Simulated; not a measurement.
# MgBNH₂: an energy map over bond length N1–B2 and bond length N1–H4

How does the energy of BH₂MgN, SMILES N=[B][MgH] change over two coordinates at once? A grid of runs gives the map.

Method: RHF-MP2, frozen core/def2-TZVP; program: unnamed code.

## (1) The starting structure

SMILES `N=[B][MgH]`, 5 atoms, charge 0, spin multiplicity 1.

Atoms are counted from 1 here; the program's logs count them from 0.

Bond lengths: N1–B2 1.263 Å, N1–H4 1.007 Å, B2–Mg3 2.215 Å, Mg3–H5 1.708 Å. Angles: B2–N1–H4 179.2°, N1–B2–Mg3 179.0°, B2–Mg3–H5 179.8°.

Geometry (Å):

```tsv
atom	x (Å)	y (Å)	z (Å)
N1	-0.9359	-1.5191	0.0017
B2	-0.2722	-0.4444	0.0155
Mg3	0.8869	1.4436	-0.0001
H4	-1.4593	-2.3798	0.0023
H5	1.7805	2.8996	-0.0194
```

This geometry comes from a loose relaxation at PBE in a small basis, which is not shown.

## (3) Plan of the scan

The axes are (1) bond length N1–B2: 13 values from 1.056 to 1.635 Å; (2) bond length N1–H4: 13 values from 0.857 to 1.395 Å.

Nothing else is relaxed (all other coordinates rigid). Energies count from the relaxed molecule at the same level. Points are written as (first, second).

(The set-up runs are not shown.)

## (4) Grid point (1.346 Å, 1.395 Å)

input.yaml reads:

```yaml
crystal:
  periodic: [false, false, false]
  atoms:
    - { symbol: "N", position_ang: [-0.929293, -1.513179, 0.00559] }
    - { symbol: B, position_ang: [-0.224756, -0.366306, 0.000626] }
    - { symbol: Mg, position_ang: [0.929706, 1.514133, -0.005959] }
    - { symbol: H, position_ang: [-1.659152, -2.702001, 0.011439] }
    - { symbol: H, position_ang: [1.81384, 2.953729, -0.010993] }
basis:
  gaussian: { orbitals: def2-TZVP }
hamiltonian:
  xc: hf
output:
  forces: true
correlation:
  method: mp2
```

Launch:

```sh
> dft run input.yaml --threads 1 --pin off --max-ram 2560MiB --backend cpu --events-out ev --progress --plain --runs-dir out
```

Further runs follow: all other points of the grid.

Before running it: what results should come out? Wanted: lowest point; highest computed point; largest force on an atom; dipole moment.

As calculated:

| quantity | value |
| --- | --- |
| lowest point | (1.249 Å, 0.992 Å), 0.33 kJ/mol |
| highest computed point | (1.635 Å, 1.395 Å), 427 kJ/mol above the lowest |
| largest force on an atom (eV/Å) | 0.7 at (1.249 Å, 0.992 Å) to 35.1 at (1.056 Å, 1.395 Å); 0.7 at the lowest point |
| dipole moment (D) | 0.00 at (1.587 Å, 1.306 Å) to 1.56 at (1.056 Å, 1.395 Å); 0.21 at the lowest point |
| time for the whole task | 6.9 min on 1 thread, shared host |

**Reading.** The lowest computed point is at (1.249 Å, 0.992 Å), 0.33 kJ/mol from the relaxed molecule at the same level. No other kind of well shows on this grid. The highest computed point, (1.635 Å, 1.395 Å), lies 427 kJ/mol above the lowest. Round the minimum the two coordinates are nearly uncoupled. In part of the range the restricted solution is unstable, so energies in the stretched regions are not reliable (too high at mean-field level, often too low with perturbative triples).

Hardware used for the timed run behind this: one thread of Arm Neoverse V2. The machine was shared with other jobs. The program was a development build.
